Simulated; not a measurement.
in.yaml

```yaml
crystal:
  periodic: [false, false, false]
  atoms:
    - {symbol: Al, position_ang: [-0.000006, -0.113958, 2.175529]}
    - {symbol: N, position_ang: [0.000059, -0.123062, 0.342317]}
    - {symbol: C, position_ang: [-0.000023, -0.259290, -0.857208]}
    - {symbol: H, position_ang: [-0.000030, 0.496310, -1.660638]}
basis:
  gaussian: {orbitals: "6-31G*"}
total_charge: 1
magnetization: {spin_polarized: false, initial_magnetization: 2}
correlation: {method: ccsd, electrons: valence}
output: {forces: true}
```

```sh
$ dft run in.yaml --threads 1 --pin off --events-out ev --progress --plain --max-ram 2393MiB
```

Log:

```
479 factors; integrals over basis functions are off by at most 7.4e-4 eV
mean field evaluation 1: about -9093.8712 eV, gradient 5.1e1 eV
mean field evaluation 2: about -9093.9293 eV, gradient 5.0e1 eV
mean field evaluation 4: about -9100.7050 eV, gradient 7.3e0 eV
mean field evaluation 8: about -9101.0923 eV, gradient 7.0e-1 eV
mean field evaluation 16: about -9101.1220 eV, gradient 1.2e-5 eV
mean field evaluation 32: about -9090.6651 eV, gradient 3.2e1 eV
mean field evaluation 64: about -9101.1032 eV, gradient 1.2e0 eV
mean field evaluation 96: about -9100.4973 eV, gradient 1.1e0 eV
mean field evaluation 128: about -9099.1107 eV, gradient 2.7e0 eV
mean field evaluation 160: about -9098.3208 eV, gradient 5.8e-3 eV
...
cycle   4  -8.61262062 eV  change    2.1e-5 eV  update   1.3e-3
cycle   5  -8.61574324 eV  change   -3.1e-3 eV  update   7.1e-4
cycle   6  -8.61722766 eV  change   -1.5e-3 eV  update   2.7e-4
cycle   7  -8.61734554 eV  change   -1.2e-4 eV  update   9.5e-5
cycle   8  -8.61727097 eV  change    7.5e-5 eV  update   4.3e-5
cycle   9  -8.61726972 eV  change    1.2e-6 eV  update   1.5e-5
cycle  10  -8.61727048 eV  change   -7.6e-7 eV  update   7.3e-6
cycle  11  -8.61727922 eV  change   -8.7e-6 eV  update   3.4e-6
cycle  12  -8.61728206 eV  change   -2.8e-6 eV  update   1.3e-6
cycle  13  -8.61728179 eV  change    2.8e-7 eV  update   6.2e-7
the calculation of the forces begins
Total energy: -9109.73928157 eV, -334.7767437947 hartree
Atom 0 at    -0.000006    -0.113958     2.175529 Å, force     0.000095    -0.058924    -1.138486 eV/Å
Atom 1 at     0.000059    -0.123062     0.342317 Å, force    -0.000208    -0.427880     0.898502 eV/Å
Atom 2 at    -0.000023    -0.259290    -0.857208 Å, force     0.000136     1.128770     0.416163 eV/Å
Atom 3 at    -0.000030     0.496310    -1.660638 Å, force    -0.000022    -0.641966    -0.176179 eV/Å
Dipole moment:    -0.000032     0.149770     0.453840 e Å
```

Forces (eV/Å):
```
Al   0.000 -0.059 -1.138
N    0.000 -0.428  0.899
C    0.000  1.129  0.416
H    0.000 -0.642 -0.176
```

Ran on 1 thread of AMD EPYC, shared host: 13 s wall, 0.17 GiB peak host memory.
